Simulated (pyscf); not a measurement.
HO–SiH₂–O–SiH₂–F (SMILES O[SiH2]O[SiH2]F) -> H₄O₂Si₂ (SMILES O1[SiH2]O[SiH2]1) + HF (SMILES F) (concerted two-bond exchange; singlet surface; F–Si, H–O broken, O–Si, F–H formed). Single points on ωB97X-D3(BJ)/def2-SVP structures (PySCF, gas phase). Energies in kJ/mol from the reactant's lowest minimum found.

```json
[
 {"level": "PBE/def2-TZVP", "barrier": "178.7", "reaction energy": "+165.2"},
 {"level": "r²SCAN/def2-TZVP", "barrier": "194.9", "reaction energy": "+179.2"},
 {"level": "B3LYP-D3(BJ)/def2-TZVP", "barrier": "(withheld)", "reaction energy": "+184.0"},
 {"level": "PBE0-D3(BJ)/def2-TZVP", "barrier": "193.5", "reaction energy": "+172.4"},
 {"level": "ωB97M-D3(BJ)/def2-TZVP", "barrier": "(withheld)", "reaction energy": "(withheld)"},
 {"level": "HF/def2-TZVP", "barrier": "275.7", "reaction energy": "+186.5"}
]
```

**Question.** Complete the blanks.

**Answer.** 
- B3LYP-D3(BJ)/def2-TZVP, barrier: 209.8
- ωB97M-D3(BJ)/def2-TZVP, barrier: 203.1
- ωB97M-D3(BJ)/def2-TZVP, reaction energy: +177.1

The functionals in the table span 31.1 kJ/mol in this barrier, from PBE to B3LYP-D3(BJ). On the product side the descent ends in a complex of HF with the ring, 32.2 kJ/mol under the separated species and 60.7 kJ/mol under the saddle at ωB97X-D3(BJ)/def2-TZVP. The four-membered ring of H₄O₂Si₂ is closed by Si–O bonds; its two Si atoms sit close across the ring without a dative bond between them. This is the saddle that the search found; another between the same sides may lie lower.
